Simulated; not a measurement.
`CC#CCC` and `CC#CO` differ in one atom or group.

PBE0-D4/def2-TZVP geometries, multiplicity 1. Each molecule was computed in one conformer, which needn't be the lowest.

```json
{"property": "HOMO energy (ωB97M-V/def2-TZVPP) / eV", "`CC#CCC`": "-9.33"}
{"property": "HOMO–LUMO gap (B3LYP/def2-TZVPP) / eV", "`CC#CCC`": "7.68"}
{"property": "LUMO energy (B3LYP/def2-TZVPP) / eV", "`CC#CCC`": "0.82"}
{"property": "LUMO energy (ωB97M-V/def2-TZVPP) / eV", "`CC#CCC`": "2.61"}
{"property": "LUMO energy (PBE0/def2-TZVPP) / eV", "`CC#CCC`": "1.14"}
{"property": "HOMO energy (PBE0/def2-TZVPP) / eV", "`CC#CCC`": "-7.08"}
```

**Question.** Give the same properties after the change, and the shifts. (Best estimate.)

**Answer.** Computed: 
| property | `CC#CO` | shift |
| --- | --- | --- |
| HOMO energy (ωB97M-V/def2-TZVPP) / eV | -8.97 | 0.36 |
| HOMO–LUMO gap (B3LYP/def2-TZVPP) / eV | 6.67 | -1.01 |
| LUMO energy (B3LYP/def2-TZVPP) / eV | 0.18 | -0.64 |
| LUMO energy (ωB97M-V/def2-TZVPP) / eV | 2.07 | -0.54 |
| LUMO energy (PBE0/def2-TZVPP) / eV | 0.60 | -0.54 |
| HOMO energy (PBE0/def2-TZVPP) / eV | -6.71 | 0.37 |

With PBE0 the HOMO rises by 0.37 eV and the LUMO falls by 0.54 eV, so the gap narrows by about 0.91 eV. PBE moves the HOMO by 0.46 eV and ωB97M-V by 0.36 eV.

B3LYP here is the variant with VWN-RPA as its local correlation; programs differ in this.

Positive LUMOs are unbound, so they and the gaps depend on the basis.

Wall times of runs on species here (8 to 13 atoms): PBE0-D4/def2-TZVPP single point (2 runs), 1.5 to 2.1 s each; B97M-V/def2-TZVPP single point (2 runs), 4 to 5.5 s each; wB97M-V/def2-TZVPP single point (2 runs), 4.5 to 7 s each; PBE0-D4/def2-TZVP relaxation (2 runs), 12 to 17 s each; PBE0-D4/def2-TZVP vibrational analysis (2 runs), 55 s to 2.7 min each. They ran on 2 to 4 threads of Intel Xeon Platinum 8488C. The hosts were shared, and the program was a development build.
